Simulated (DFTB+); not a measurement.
**DFTB2-D4 run of C4H2N2 (fumaronitrile)**

What is the vertical singlet–triplet gap of C4H2N2 (fumaronitrile) at DFTB2-D4? 

Program for the calculation: DFTB+ 25.1.

11 further runs of the same task are left out: 1 that didn't finish, 10 set aside as unsound or not needed.

**1. The system as given**

C4H2N2 has 8 atoms, charge 0, and is taken as a singlet. SMILES: `N#C/C=C/C#N`. Geometry: relaxed at GFN2-xTB.

Bond lengths: N1–C2 1.146 Å, C2–C3 1.408 Å, C3–C4 1.340 Å, C4–C5 1.408 Å, C5–N6 1.146 Å, C3–H7 1.083 Å, C4–H8 1.083 Å. Angles: N1–C2–C3 179.6°, C2–C3–C4 122.1°, C3–C4–C5 121.9°, C4–C5–N6 179.8°, C2–C3–H7 116.1°, C4–C3–H7 121.8°, C3–C4–H8 121.8°, C5–C4–H8 116.2°.

**2. Energy and forces at DFTB2-D4**

mol.xyz

```xyz
8

N      1.238260    -2.449010     1.124420
C      0.958310    -1.421280     0.701150
C      0.623750    -0.156600     0.181750
C     -0.627790     0.154340    -0.183870
C     -0.959520     1.420900    -0.700510
N     -1.228900     2.454030    -1.118260
H      1.436580     0.553540     0.094700
H     -1.440700    -0.555930    -0.099370
```

dftb_in.hsd

```
# DFTB2 energy and gradient
Geometry = xyzFormat {
  <<< "mol.xyz"
}

Hamiltonian = DFTB {
  SCC = Yes
  SlaterKosterFiles = Type2FileNames {
    Prefix = "slakos/"
    Separator = ""
    Suffix = ".spl"
    LowerCaseTypeName = Yes
  }
  MaxAngularMomentum {
    N = "p"
    C = "p"
    H = "s"
  }
  SCCTolerance = 1e-08
  MaxSCCIterations = 300
  Filling = Fermi {
    Temperature [K] = 300
  }
  SpinPolarisation = Colinear {
    UnpairedElectrons = 0
  }
  SpinConstants {
    ShellResolvedSpin = No
    N = -0.026
    C = -0.023
    H = -0.072
  }
  Dispersion = DftD4 {
    s6 = 1.0
    s8 = 1.2916225
    s9 = 0.0
    a1 = 0.5965326
    a2 = 4.8778602
  }
}

Analysis {
  PrintForces = Yes
}

Options {
  WriteResultsTag = Yes
}

ParserOptions {
  ParserVersion = 14
}
```

On the command line:

```sh
dftb+ > dftb.out
```

Log:

```text
|  DFTB+ development version (commit: a23bfb2)

Reading input file 'dftb_in.hsd'
Parser version: 14

--------------------------------------------------------------------------------
Reading SK-files:
./slakos/nn.spl
./slakos/nc.spl
./slakos/nh.spl
./slakos/cc.spl
./slakos/ch.spl
./slakos/hh.spl
Done.

Processed input in HSD format written to 'dftb_pin.hsd'

Starting initialization...
--------------------------------------------------------------------------------
OpenMP threads:              1
Chosen random seed:          1785524885
Current stacksize:           unlimited
Mode:                        Static calculation
Self consistent charges:     Yes
SCC-tolerance:                 0.100000E-07
Max. scc iterations:                    300
Shell resolved Hubbard:      No
Spin polarisation:           Yes
Nr. of up electrons:            14.000000
Nr. of down electrons:          14.000000
Periodic boundaries:         No
Electronic solver:           Relatively robust
Mixer:                       Broyden mixer
Mixing parameter:                  0.200000
Nr. of chrg. vec. in memory:            300
Max. SCC-cycles:                        300
Electronic temperature:              0.950045E-03 H      0.258520E-01 eV
Initial charges:             Set automatically (system chrg:   0.000E+00)
Included shells:             N:  s, p
                             C:  s, p
                             H:  s
Using DFT-D4 dispersion corrections
Spin coupling constants:     N   1(s)-1(s):  -0.260000E-01
                             N   1(s)-2(p):  -0.260000E-01
                             N   2(p)-1(s):  -0.260000E-01
                             N   2(p)-2(p):  -0.260000E-01
                             C   1(s)-1(s):  -0.230000E-01
                             C   1(s)-2(p):  -0.230000E-01
                             C   2(p)-1(s):  -0.230000E-01
                             C   2(p)-2(p):  -0.230000E-01
                             H   1(s)-1(s):  -0.720000E-01
Extra options:
                             Mulliken analysis
                             Force calculation
Force type                   original

--------------------------------------------------------------------------------

***  Geometry step: 0

 iSCC Total electronic   Diff electronic      SCC error
    1   -0.13068063E+02    0.00000000E+00    0.44960834E+00
    2   -0.12952156E+02   -0.13068063E+02    0.45145407E+00
    3   -0.13087489E+02    0.11590741E+00    0.19476197E+00
    4   -0.13117171E+02   -0.13533337E+00    0.10395363E-01
    5   -0.13117186E+02   -0.29681942E-01    0.53160765E-02
    6   -0.13117191E+02   -0.14744215E-04    0.24353215E-03
    7   -0.13117191E+02   -0.51286926E-05    0.70208017E-04
    8   -0.13117191E+02   -0.21261217E-07    0.51930604E-04
    9   -0.13117191E+02    0.20611601E-09    0.18720726E-04
   10   -0.13117191E+02   -0.46963144E-09    0.35563687E-06
   11   -0.13117191E+02   -0.91507246E-10    0.35511471E-07
   12   -0.13117191E+02   -0.65725203E-13    0.15684901E-08

Total Energy:                      -12.3299033484 H         -335.5137 eV
Extrapolated to 0K:                -12.3299033484 H         -335.5137 eV
Total Mermin free energy:          -12.3299033484 H         -335.5137 eV
Force related energy:              -12.3299033484 H         -335.5137 eV

--------------------------------------------------------------------------------
--------------------------------------------------------------------------------
SCC                                    +       0.01 ( 81.4%)       0.02 ( 90.0%)
--------------------------------------------------------------------------------
Missing                                +       0.00 ( 18.6%)       0.00 ( 10.0%)
Total                                  =       0.01 (100.0%)       0.02 (100.0%)
--------------------------------------------------------------------------------
```

detailed.out:

```text
Fermi distribution function

Calculation with static geometry

********************************************************************************
 iSCC Total electronic   Diff electronic      SCC error
   12   -0.13117191E+02   -0.65725203E-13    0.15684901E-08
********************************************************************************

 Total charge:    -0.00000000

 Atomic gross charges (e)
 Atom           Charge
    1      -0.20456438
    2       0.12320068
    3      -0.02671010
    4      -0.02685181
    5       0.12320437
    6      -0.20463503
    7       0.10821543
    8       0.10814083

Nr. of electrons (up):     14.00000000
Atom populations (up)
 Atom       Population
    1       2.60228219
    2       1.93839966
    3       2.01335505
    4       2.01342590
    5       1.93839782
    6       2.60231751
    7       0.44589229
    8       0.44592959

l-shell populations (up)
 Atom Sh.   l       Population
    1   1   0       0.81266461
    1   2   1       1.78961758
    2   1   0       0.57936101
    2   2   1       1.35903865
    3   1   0       0.59721784
    3   2   1       1.41613721
    4   1   0       0.59722435
    4   2   1       1.41620155
    5   1   0       0.57942256
    5   2   1       1.35897526
    6   1   0       0.81273684
    6   2   1       1.78958068
    7   1   0       0.44589229
    8   1   0       0.44592959

Orbital populations (up)
 Atom Sh.   l   m       Population  Label
    1   1   0   0       0.81266461  s
    1   2   1  -1       0.66971957  p_y
    1   2   1   0       0.55978990  p_z
    1   2   1   1       0.56010811  p_x
    2   1   0   0       0.57936101  s
    2   2   1  -1       0.43974264  p_y
    2   2   1   0       0.46153821  p_z
    2   2   1   1       0.45775779  p_x
    3   1   0   0       0.59721784  s
    3   2   1  -1       0.45791403  p_y
    3   2   1   0       0.48903216  p_z
    3   2   1   1       0.46919101  p_x
    4   1   0   0       0.59722435  s
    4   2   1  -1       0.45785073  p_y
    4   2   1   0       0.48912627  p_z
    4   2   1   1       0.46922455  p_x
    5   1   0   0       0.57942256  s
    5   2   1  -1       0.43970004  p_y
    5   2   1   0       0.46155201  p_z
    5   2   1   1       0.45772321  p_x
    6   1   0   0       0.81273684  s
    6   2   1  -1       0.67048858  p_y
    6   2   1   0       0.55938306  p_z
    6   2   1   1       0.55970904  p_x
    7   1   0   0       0.44589229  s
    8   1   0   0       0.44592959  s

Nr. of electrons (down):     14.00000000
Atom populations (down)
 Atom       Population
    1       2.60228219
    2       1.93839966
    3       2.01335505
    4       2.01342590
    5       1.93839782
    6       2.60231751
    7       0.44589229
    8       0.44592959

l-shell populations (down)
 Atom Sh.   l       Population
    1   1   0       0.81266461
    1   2   1       1.78961758
    2   1   0       0.57936101
    2   2   1       1.35903865
    3   1   0       0.59721784
    3   2   1       1.41613721
    4   1   0       0.59722435
    4   2   1       1.41620155
    5   1   0       0.57942256
    5   2   1       1.35897526
    6   1   0       0.81273684
    6   2   1       1.78958068
    7   1   0       0.44589229
    8   1   0       0.44592959

Orbital populations (down)
 Atom Sh.   l   m       Population  Label
    1   1   0   0       0.81266461  s
    1   2   1  -1       0.66971957  p_y
    1   2   1   0       0.55978990  p_z
    1   2   1   1       0.56010811  p_x
    2   1   0   0       0.57936101  s
    2   2   1  -1       0.43974264  p_y
    2   2   1   0       0.46153821  p_z
    2   2   1   1       0.45775779  p_x
    3   1   0   0       0.59721784  s
    3   2   1  -1       0.45791403  p_y
    3   2   1   0       0.48903216  p_z
    3   2   1   1       0.46919101  p_x
    4   1   0   0       0.59722435  s
    4   2   1  -1       0.45785073  p_y
    4   2   1   0       0.48912627  p_z
    4   2   1   1       0.46922455  p_x
    5   1   0   0       0.57942256  s
    5   2   1  -1       0.43970004  p_y
    5   2   1   0       0.46155201  p_z
    5   2   1   1       0.45772321  p_x
    6   1   0   0       0.81273684  s
    6   2   1  -1       0.67048858  p_y
    6   2   1   0       0.55938306  p_z
    6   2   1   1       0.55970904  p_x
    7   1   0   0       0.44589229  s
    8   1   0   0       0.44592959  s

Spin  up
Fermi level:                        -0.2088121804 H           -5.6821 eV
Band energy:                        -6.5786544914 H         -179.0143 eV
TS:                                  0.0000000000 H            0.0000 eV
Band free energy (E-TS):            -6.5786544914 H         -179.0143 eV
Extrapolated E(0K):                 -6.5786544914 H         -179.0143 eV
Input / Output electrons (up):     14.0000000000     14.0000000000

Spin  down
Fermi level:                        -0.2088121804 H           -5.6821 eV
Band energy:                        -6.5786544914 H         -179.0143 eV
TS:                                  0.0000000000 H            0.0000 eV
Band free energy (E-TS):            -6.5786544914 H         -179.0143 eV
Extrapolated E(0K):                 -6.5786544914 H         -179.0143 eV
Input / Output electrons (down):     14.0000000000     14.0000000000

Energy H0:                         -13.1294906006 H         -357.2716 eV
Energy SCC:                          0.0122998489 H            0.3347 eV
Energy SPIN:                         0.0000000000 H            0.0000 eV
Total Electronic energy:           -13.1171907517 H         -356.9369 eV
Repulsive energy:                    0.7898723101 H           21.4935 eV
Dispersion energy:                  -0.0025849068 H           -0.0703 eV
Total energy:                      -12.3299033484 H         -335.5137 eV
Extrapolated to 0:                 -12.3299033484 H         -335.5137 eV
Total Mermin free energy:          -12.3299033484 H         -335.5137 eV
Force related energy:              -12.3299033484 H         -335.5137 eV

Non-constrained calculation

SCC converged

Total Forces
    1      0.002529289157     -0.007296941658      0.003143728168
    2      0.003231446531     -0.018010358180      0.006960843201
    3      0.001982111141      0.011768557968     -0.003724188824
[... 4 lines of this table left out ...]
    8     -0.007399519690     -0.008250525902      0.001508326730

Maximal derivative component:        0.188071E-01 au

Dipole moment:   -0.00401002   -0.00268442   -0.00287261 au
Dipole moment:   -0.01019245   -0.00682312   -0.00730144 Debye
```

Wall time 0.06 s (1 thread of Intel Xeon Platinum 8488C (Sapphire Rapids), shared host).

[end of part 1 of 2]
